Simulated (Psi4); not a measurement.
# U-wB97X-D/cc-pVTZ (sweep point 9) run of C2H2F (SMILES C=[C]F)

Aim: the vertical electron affinity of C2H2F at U-wB97X-D/cc-pVTZ (sweep point 9), from 2 runs. Input form: a Python script.

The results are computed with Psi4 1.11.

## (1) The structure to begin with

C2H2F: 5 atoms, total charge 0, spin state doublet. As SMILES, `C=[C]F`. Geometry: relaxed at PBE0-D4/def2-TZVP.

Bond lengths: C1–C2 1.309 Å, C2–F3 1.302 Å, C1–H4 1.087 Å, C1–H5 1.080 Å. Angles: C1–C2–F3 130.3°, C2–C1–H4 120.7°, C2–C1–H5 119.9°, H4–C1–H5 119.4°.

## (2) The energy at U-wB97X-D/cc-pVTZ (sweep point 9)

Input file c2h2f.py:

```python
import psi4

psi4.set_memory('1600 MB')
psi4.set_num_threads(1)
psi4.set_output_file('output.dat', False)

m = psi4.geometry("""
0 2
C      0.488200    -0.200400     0.008400
C     -0.592700     0.393700     0.447100
F     -1.725600     0.629500    -0.148900
H      0.534700    -0.590400    -1.005400
H      1.345200    -0.306200     0.657500
symmetry c1
""")

psi4.set_options({
    'basis': 'cc-pVTZ',
    'reference': 'uks',
    'puream': True,
    'scf_type': 'pk',
    'dft_radial_points': 99,
    'dft_spherical_points': 590,
    'maxiter': 150,
})

e = psi4.energy("wb97x-d", molecule=m)
print(f'wb97x-d energy: {e:.10f} Eh')
```

The run is started by

```bash
python c2h2f.py
```

output.dat:

```text
[...]
  Running in c1 symmetry.
[...]
  Nuclear repulsion =   60.961139739115154
[...]
  Multiplicity = 2
[...]
  Nalpha       = 12
  Nbeta        = 11
[...]
    Number of basis functions: 118
[...]
   @UKS iter   1:  -177.01561753782579   -4.74722e-01   4.50567e-03 DIIS/ADIIS
[...]
   @UKS iter  10:  -177.14802671458187   -7.66020e-07   7.24171e-07 DIIS
[...]
   @S^2 Observed:                7.625774947E-01
[...]
    Orbital Energies [Eh]
    ---------------------
    Alpha Occupied:
       1A    -24.865226     2A    -10.400656     3A    -10.296641
       4A     -1.381704     5A     -0.885123     6A     -0.720856
       7A     -0.613437     8A     -0.595213     9A     -0.594653
      10A     -0.518761    11A     -0.364062    12A     -0.351719
    Alpha Virtual:
      13A      0.082205    14A      0.143268    15A      0.166432
      16A      0.226164    17A      0.269510    18A      0.357099
      19A      0.365752    20A      0.406099    21A      0.438004
      22A      0.457785    23A      0.508439    24A      0.537953
      25A      0.559911    26A      0.580524    27A      0.593694
[...]
  @UKS Final Energy:  -177.14802671458187
   => Energetics <=
    Nuclear Repulsion Energy =             60.9611397391151542
    One-Electron Energy =                -363.1025677876472741
    Two-Electron Energy =                 140.3003387199600525
    DFT Exchange-Correlation Energy =     -15.3064093900289198
    Empirical Dispersion Energy =          -0.0005279959808498
    VV10 Nonlocal Energy =                  0.0000000000000000
    Total Energy =                       -177.1480267145818743
[...]
 Multipole Moments:
 ------------------------------------------------------------------------------------
     Multipole            Electronic (a.u.)      Nuclear  (a.u.)        Total (a.u.)
 ------------------------------------------------------------------------------------
 L = 1.  Multiply by 2.5417464519 to convert [e a0] to [Debye]
 Dipole X            :         -3.7360563            4.0554146            0.3193582
 Dipole Y            :          1.5511166           -1.7111878           -0.1600712
 Dipole Z            :          0.1455261           -0.2330006           -0.0874745
 Magnitude           :                                                    0.3677829
[...]
```

Standard output:

```text
wb97x-d energy: -177.1480267146 Eh
```

Wall time 28 s (1 thread of Intel Xeon Platinum 8488C (Sapphire Rapids), shared host); peak memory 0.9 GiB.

## (3) The singlet anion

Input file calc.py:

```python
import psi4

psi4.set_memory(1600000000)
psi4.set_num_threads(1)
psi4.core.set_output_file('psi4.out', False)

m = psi4.geometry("""
-1 1
C      0.488200    -0.200400     0.008400
C     -0.592700     0.393700     0.447100
F     -1.725600     0.629500    -0.148900
H      0.534700    -0.590400    -1.005400
H      1.345200    -0.306200     0.657500
symmetry c1
""")

options = {'basis': 'cc-pVTZ', 'puream': True, 'scf_type': 'pk', 'dft_radial_points': 99, 'dft_spherical_points': 590}
psi4.set_options(options)

e, wfn = psi4.energy("wb97x-d", molecule=m, return_wfn=True)
print('E =', round(e, 9))
```

The run is started by

```bash
python calc.py
```

psi4.out:

```text
[...]
  Running in c1 symmetry.
[...]
  Nuclear repulsion =   60.961139739115154
[...]
  Multiplicity = 1
[...]
  Nalpha       = 12
  Nbeta        = 12
[...]
    Number of basis functions: 118
[...]
   @RKS iter   1:  -176.91072452093397   -3.69829e-01   5.77313e-03 DIIS/ADIIS
[...]
   @RKS iter   9:  -177.15605655341832   -1.98862e-07   5.01208e-07 DIIS
[...]
    Orbital Energies [Eh]
    ---------------------
    Doubly Occupied:
       1A    -24.577111     2A    -10.048042     3A    -10.016655
       4A     -1.096539     5A     -0.592522     6A     -0.441549
       7A     -0.328846     8A     -0.318853     9A     -0.308051
      10A     -0.255647    11A     -0.084750    12A      0.008942
[...]
  @RKS Final Energy:  -177.15605655341832
   => Energetics <=
    Nuclear Repulsion Energy =             60.9611397391151542
    One-Electron Energy =                -369.5979186681355486
    Two-Electron Energy =                 146.9424718692764600
    DFT Exchange-Correlation Energy =     -15.4612214976935167
    Empirical Dispersion Energy =          -0.0005279959808498
    VV10 Nonlocal Energy =                  0.0000000000000000
    Total Energy =                       -177.1560565534183240
[...]
 Multipole Moments:
 ------------------------------------------------------------------------------------
     Multipole            Electronic (a.u.)      Nuclear  (a.u.)        Total (a.u.)
 ------------------------------------------------------------------------------------
 L = 1.  Multiply by 2.5417464519 to convert [e a0] to [Debye]
 Dipole X            :         -4.5885659            4.0554146           -0.5331514
 Dipole Y            :          1.6509190           -1.7111878           -0.0602688
 Dipole Z            :         -0.5149079           -0.2330006           -0.7479084
 Magnitude           :                                                    0.9204617
[...]
```

On the terminal:

```text
E = -177.156056553
```

It took 18 s on 1 thread of Intel Xeon Platinum 8488C (Sapphire Rapids), shared host; peak memory 0.9 GiB.

## (4) Summary of results

Level: U-wB97X-D/cc-pVTZ (sweep point 9).

| quantity | value |
| --- | --- |
| doublet C2H2F: total energy | -177.14803 Eh |
| doublet C2H2F: dipole moment | 0.93 D |
| doublet C2H2F: HOMO energy (highest over α and β) | -9.57 eV |
| doublet C2H2F: LUMO energy (lowest over α and β) | -0.69 eV |
| doublet C2H2F: dispersion energy | -1.39 kJ/mol |
| doublet C2H2F: ⟨S²⟩ | 0.763 |
| singlet anion: total energy | -177.15606 Eh |
| singlet anion: HOMO energy | 0.24 eV |
| singlet anion: LUMO energy | 8.95 eV |
| singlet anion: HOMO–LUMO gap (to an unbound level, set by the basis) | 8.71 eV |
| singlet anion: dispersion energy | -1.39 kJ/mol |
| vertical electron affinity (to the singlet anion) | 0.219 eV |

At fixed nuclei the extra electron is bound by 0.22 eV (21.1 kJ/mol). The basis has no diffuse functions, so the error can be as large as this value. The HOMO (singlet anion) lies at positive energy, 0.24 eV; only total energies tell whether the electron is bound.
